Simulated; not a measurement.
Cubic ReO₃, treated with r²SCAN+rVV10 (PAW).

Settings: plane-wave cutoff 560 eV, 14×14×14 k mesh, Fermi–Dirac smearing 0.05 eV, no spin polarisation, scalar-relativistic PAW data made under PBE.

Cell (relaxed at this level):

```yaml
crystal:
  lattice:
    - [3.74079, 0.00000, 0.00000]
    - [0.00000, 3.74079, 0.00000]
    - [0.00000, 0.00000, 3.74079]
  atoms:
    - { symbol: Re, position: [0.00000, 0.00000, 0.00000] }
    - { symbol: O, position: [0.50000, 0.00000, 0.00000] }
    - { symbol: O, position: [0.00000, 0.50000, 0.00000] }
    - { symbol: O, position: [0.00000, 0.00000, 0.50000] }
```

Q: Predict the bulk modulus B0 and pressure derivative B′ of the bulk modulus.

A: 
bulk modulus B0: 269 GPa
pressure derivative B′ of the bulk modulus: 4.6

The run finds no gap.

Spin–orbit coupling is not included.

The computed numbers hold no vibrational or temperature effects.

Computing time: around 100 core-seconds (rough).

The program is an electronic-structure code.
